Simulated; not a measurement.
Input (B3LYP-D3(BJ)/def2-TZVP):

Input:
```yaml
crystal:
  periodic: [false, false, false]
  atoms:
    - {symbol: Cl, position_ang: [0.62525373, -0.02866242, -0.00801312]}
    - {symbol: H, position_ang: [-0.62748955, -0.03325904, 0.02963534]}
basis:
  gaussian:
    orbitals: def2-TZVP
hamiltonian:
  xc: b3lyp
  dispersion: d3bj
total_charge: -1
magnetization: {spin_polarized: true, initial_magnetization: 1}
relax: {f_tol: 0.002, max_steps: 150}
```

Output:

```
WARN dft: RAYON_NUM_THREADS=1 ignored (pool sized by the plan → 1); use --threads N
Functional definition: B3LYP
integrals: 0.00 GiB planned
307 factors; their error is unknown
mean field: 0.10 GiB planned
mean field evaluation 1: about -12535.3733 eV, gradient 2.1e1 eV
mean field evaluation 2: about -12535.4635 eV, gradient 2.3e1 eV
mean field evaluation 4: about -12537.4102 eV, gradient 4.1e-1 eV
mean field evaluation 8: about -12537.4398 eV, gradient 6.6e-3 eV
mean field -12537.43976547 eV, -460.7424131990 hartree, gradient 2.9e-5 eV, S^2 0.750647; 0 other end points of the search recorded, 0 dependent functions left out
the calculation of the forces begins
reference -12537.43991753 eV, -460.7424187873 hartree; 10, 9 occupied and 33, 34 virtual orbitals, 307 factors
relax step   1: F+E_penalty+E_count = -12537.45506064 eV  Δ(F+E_penalty+E_count) = +0.000e0 eV  max|allowed force component| = 6.734e0 eV/Å  Δτ_max = 0.0000 Å  (24 SCF iters, accepted)
these checks for a lower state are left out or cut short: starts, cluster_reference, orbital_swaps, neighbouring_geometries, increment
integrals: 0.00 GiB planned
307 factors; their error is unknown
mean field: 0.10 GiB planned
mean field evaluation 16: about -12538.0209 eV, gradient 1.6e-1 eV
mean field -12538.05034875 eV, -460.7648517206 hartree, gradient 1.9e-5 eV, S^2 0.750919; 0 other end points of the search recorded, 0 dependent functions left out
the calculation of the forces begins
reference -12538.05049062 eV, -460.7648569343 hartree; 10, 9 occupied and 33, 34 virtual orbitals, 307 factors
relax step   2: F+E_penalty+E_count = -12538.06563867 eV  Δ(F+E_penalty+E_count) = -6.106e-1 eV  max|allowed force component| = 4.334e0 eV/Å  Δτ_max = 0.0563 Å  (31 SCF iters, accepted)
these checks for a lower state are left out or cut short: starts, cluster_reference, orbital_swaps, neighbouring_geometries, increment
integrals: 0.00 GiB planned
307 factors; their error is unknown
mean field: 0.10 GiB planned
mean field -12538.80654678 eV, -460.7926414859 hartree, gradient 8.5e-5 eV, S^2 0.751882; 0 other end points of the search recorded, 0 dependent functions left out
the calculation of the forces begins
reference -12538.80670054 eV, -460.7926471364 hartree; 10, 9 occupied and 33, 34 virtual orbitals, 307 factors
relax step   3: F+E_penalty+E_count = -12538.82248279 eV  Δ(F+E_penalty+E_count) = -7.568e-1 eV  max|allowed force component| = 1.713e0 eV/Å  Δτ_max = 0.1344 Å  (30 SCF iters, accepted)
these checks for a lower state are left out or cut short: starts, cluster_reference, orbital_swaps, neighbouring_geometries, increment
integrals: 0.00 GiB planned
307 factors; their error is unknown
mean field: 0.10 GiB planned
mean field evaluation 32: about -12539.1027 eV, gradient 2.3e-1 eV
mean field -12539.13486908 eV, -460.8047071080 hartree, gradient 3.3e-5 eV, S^2 0.753295; 0 other end points of the search recorded, 0 dependent functions left out
the calculation of the forces begins
reference -12539.13504866 eV, -460.8047137072 hartree; 10, 9 occupied and 33, 34 virtual orbitals, 307 factors
relax step   4: F+E_penalty+E_count = -12539.15738440 eV  Δ(F+E_penalty+E_count) = -3.349e-1 eV  max|allowed force component| = 2.059e-1 eV/Å  Δτ_max = 0.2000 Å  (29 SCF iters, accepted)
these checks for a lower state are left out or cut short: starts, cluster_reference, orbital_swaps, neighbouring_geometries, increment
integrals: 0.00 GiB planned
307 factors; their error is unknown
mean field: 0.10 GiB planned
mean field -12539.14686901 eV, -460.8051480971 hartree, gradient 2.5e-5 eV, S^2 0.753585; 0 other end points of the search recorded, 0 dependent functions left out
the calculation of the forces begins
reference -12539.14704706 eV, -460.8051546403 hartree; 10, 9 occupied and 33, 34 virtual orbitals, 307 factors
relax step   5: F+E_penalty+E_count = -12539.16919275 eV  Δ(F+E_penalty+E_count) = -1.181e-2 eV  max|allowed force component| = 1.721e-3 eV/Å  Δτ_max = 0.0623 Å  (25 SCF iters, accepted)
integrals: 0.00 GiB planned
307 factors; their error is unknown
mean field: 0.10 GiB planned
mean field -12539.14686901 eV, -460.8051480971 hartree, gradient 2.5e-5 eV, S^2 0.753585; 1 other end points of the search recorded, 0 dependent functions left out
the calculation of the forces begins
reference -12539.14704706 eV, -460.8051546403 hartree; 10, 9 occupied and 33, 34 virtual orbitals, 307 factors
Total energy: -12539.16937080 eV, -460.8059750227 hartree
Atom 0 at     1.078078    -0.027001    -0.021622 Å, force    -0.001721    -0.000006     0.000052 eV/Å
Atom 1 at    -1.080313    -0.034921     0.043244 Å, force     0.001721     0.000006    -0.000052 eV/Å
Dipole moment:     0.386184     0.001417    -0.011606 e Å
```
